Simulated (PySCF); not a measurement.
Structure problem from calculated spectra and properties.

Formula: C3H7N.

| Quantity | Value |
| --- | --- |
| Polarisability | 46.4 au [CAM-B3LYP/def2-SVPD] |
| UV, first state | lowest singlet excitation: 4.99 eV (248 nm, f = 0.002) [TDDFT CAM-B3LYP/def2-SVPD] |
| 13C NMR | chemical shifts (computed TMS as zero) by class: 162.4 (1 C), 40.4 (1 C), 15.1 (1 C) ppm [GIAO PBE0/pcSseg-1] |
| XPS | C1s 290.9, C1s 291.3, C1s 291.5, N1s 404.4 eV [ΔSCF SCAN, pcX-2 on the ionised atom, pcseg-1 elsewhere, spin-free X2C] |
| UV, strongest line | among the 8 lowest singlet transitions: S6 at 8.04 eV (154 nm, f = 0.337) [TDDFT CAM-B3LYP/def2-SVPD] |
| Rotational structure | rotational constants A, B, C: 17.866, 5.579, 4.487 GHz [GFN2-xTB] |
| Couplings | largest of the computed one-bond spin–spin couplings (means over like bonds): 13C–1H +180.1, 13C–1H +138.5 (×3), 13C–1H +132.8 (×3), 13C–13C +37.5, 15N–13C -8.6, 15N–13C +3.0 Hz [B3LYP/pcJ-1, spin–dipole term left out for some pairs] |

Electronic properties: PySCF, gas phase, density fitting. Levels stand in brackets. Isolated species at its GFN2-xTB geometry, gas phase. GFN2-xTB frequencies show an imaginary mode (60i cm⁻¹), so this geometry is no minimum at that level. Each NMR value is the plain mean over a class of atoms that symmetry, rotation or inversion makes alike.

Question: Propose a structure and show how it fits.

Answer: Numbering: `[CH3:1]/[CH:2]=[N:3]\[CH3:4]`. Its formula, C3H7N, gives 1 degree of unsaturation: 0 rings and 1 π bond in the structure found. 3 carbons fall into 3 classes; from least to most shielded: imine carbon [C2] (162.4 ppm), N-methyl carbon [C4] (40.4 ppm), methyl carbon [C1] (15.1 ppm). The couplings run between: +180.1 Hz, imine carbon [C2] and its hydrogen; +138.5 Hz, N-methyl carbon [C4] and its hydrogen (with 2 like pairs); +132.8 Hz, methyl carbon [C1] and its hydrogen (with 2 like pairs); +37.5 Hz, methyl carbon [C1] and imine carbon [C2]; -8.6 Hz, imine nitrogen [N3] and imine carbon [C2]; +3.0 Hz, imine nitrogen [N3] and N-methyl carbon [C4]. The core levels belong to: C1s 290.9 eV, methyl carbon [C1]; C1s 291.3 eV, N-methyl carbon [C4]; C1s 291.5 eV, imine carbon [C2]; N1s 404.4 eV, imine nitrogen [N3]. The hole state at 291.5 eV has ⟨S²⟩ = 0.83 against 0.75, so that value is less sure. By its constants the optimised geometry is an asymmetric top. Structure: `C/C=N\C`. Computed isomers that give other values at the same levels: `C1CNC1` (13C chemical shifts (computed TMS as zero) by class: 50.6 (2 C), 21.4 (1 C) ppm); `NC1CC1` (13C chemical shifts (computed TMS as zero) by class: 29.9 (1 C), 9.3 (2 C) ppm); `C=CCN` (13C chemical shifts (computed TMS as zero) by class: 150.4 (1 C), 120.8 (1 C), 53.3 (1 C) ppm). The assignments are read from this structure; whether some other isomer fits the data as well wasn't checked.

Timing: 7 timed runs behind this (inputs of 11 atoms) needed 5.2 to 17 s of wall time each (median 6.3 s), on one thread (processor not recorded). For example: PBE0/pcSseg-1 NMR shielding (4 runs), 5.2 to 6.3 s each; TDDFT CAM-B3LYP/def2-SVPD, 9.5 s; B3LYP/pcJ-1 indirect spin-spin coupling, 14 s. The times give a sense of scale, and aren't a controlled comparison.
